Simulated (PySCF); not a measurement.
**CH3O− (SMILES C[O-]) at FCI/STO-3G**

What is the vertical singlet–triplet gap of CH3O− at FCI/STO-3G? The job is set up through a Python script.

The results are computed with PySCF 2.14.0.

12 further runs of the same task are left out: 4 that didn't finish, 8 set aside as unsound or not needed.

### Step 1. Starting point

CH3O−: 5 atoms, total charge -1, spin state singlet. As SMILES, `C[O-]`. The shape is that of a PBE0-D4/def2-TZVPD optimisation.

Bond lengths: C1–O2 1.328 Å, C1–H3 1.137 Å, C1–H4 1.137 Å, C1–H5 1.137 Å. Angles: O2–C1–H3 115.8°, O2–C1–H4 115.8°, O2–C1–H5 115.8°, H3–C1–H4 102.5°, H3–C1–H5 102.5°, H4–C1–H5 102.5°.

### Step 2. The energy at FCI/STO-3G

calc.py reads:

```python
# C[O-]
from pyscf import gto, scf, mcscf
from pyscf import fci

mol = gto.Mole()
mol.atom = '''
C        0.023600      -0.019000      -0.005800
O        1.039000      -0.838200      -0.254900
H       -1.013900      -0.475800      -0.098000
H       -0.049300       0.896000      -0.677200
H        0.000600       0.437000       1.035800
'''
mol.verbose = 3
mol.spin = 0
mol.basis = 'sto-3g'
mol.max_memory = 1860
mol.charge = -1
mol.build()

mf = scf.RHF(mol)
mf.conv_tol = 1e-10
mf.kernel()
if not mf.converged:
    mf = mf.newton().run(mf.mo_coeff, mf.mo_occ)

cas = mcscf.CASCI(mf, mf.mo_coeff.shape[-1] - 2, (mol.nelec[0] - 2, mol.nelec[1] - 2))  # full CI above the frozen core
cas.fcisolver = fci.direct_spin0.FCI(mol)  # even spin states alone
cas.kernel()
print('<S^2> = %.4f' % cas.fcisolver.spin_square(cas.ci, cas.ncas, cas.nelecas)[0])
e_final = cas.e_tot
print(f'total energy: {e_final:.8f} hartree')
```

Launch:

```bash
$ OMP_NUM_THREADS=1 python calc.py
```

Log:

```text
converged SCF energy = -112.704442977315
CASCI E = -112.814973301477  E(CI) = -42.9747382383532  S^2 = 0.0000000
<S^2> = 0.0000
total energy: -112.81497330 hartree
```

Run time: 1.9 s. Hardware: 1 thread of Arm Neoverse V1, shared host; peak memory 0.14 GiB.

### Step 3. The triplet, same level

start.xyz reads:

```xyz
5
CH3O
C      0.023600    -0.019000    -0.005800
O      1.039000    -0.838200    -0.254900
H     -1.013900    -0.475800    -0.098000
H     -0.049300     0.896000    -0.677200
H      0.000600     0.437000     1.035800
```

run.py reads:

```python
from pyscf import gto, mcscf

mol = gto.M(
    atom='start.xyz',
    verbose=3,
    basis='sto-3g',
    spin=2,
    charge=-1,
    max_memory=1860,
)

mf = mol.ROHF()
mf.conv_tol = 1e-10
mf.kernel()
if not mf.converged:
    mf = mf.newton().run(mf.mo_coeff, mf.mo_occ)

cas = mcscf.CASCI(mf, mf.mo_coeff.shape[-1] - 2, (mol.nelec[0] - 2, mol.nelec[1] - 2))  # full CI above the frozen core
cas.fix_spin_(ss=2.0)
cas.kernel()
e_tot = cas.e_tot
print('Final energy', e_tot)
```

Launch:

```bash
$ OMP_NUM_THREADS=1 python run.py
```

Log:

```text
converged SCF energy = -112.34762476164
CASCI E = -112.437246833421  E(CI) = -42.5967878017512  S^2 = 2.0000000
Final energy -112.43724683342094
```

Run time: 3.6 s. Hardware: 1 thread of Arm Neoverse V1, shared host; peak memory 0.13 GiB.

### Step 4. Outcome

Level: FCI/STO-3G, 2 core orbitals frozen.

| quantity | value |
| --- | --- |
| singlet: total energy | -112.81497 Eh |
| singlet: HOMO energy (Hartree–Fock orbitals) | 4.29 eV |
| singlet: LUMO energy (Hartree–Fock orbitals) | 26.82 eV |
| singlet: HOMO–LUMO gap (to an unbound level, set by the basis) | 22.53 eV |
| singlet: correlation energy (2 core orbitals frozen) | -110.5 mEh |
| triplet: total energy | -112.43725 Eh |
| triplet: correlation energy (2 core orbitals frozen) | -89.6 mEh |
| vertical energy of the triplet above the singlet | 10.278 eV |

**Reading.** At this shape the triplet lies 10.28 eV (992 kJ/mol) above the singlet. For an anion a state so high probably lies above electron detachment. In a minimal basis such a difference can be off by several eV, whatever the method. Mulliken charges (singlet) of the mean-field density run from -0.65 on O2 to -0.02 on C1. The HOMO (singlet) lies at positive energy, 4.29 eV: the electron is unbound at this level or held by a compact basis; values depend on the basis. The HOMO (triplet) lies at positive energy, 23.83 eV: the electron is unbound at this level or held by a compact basis; values depend on the basis.
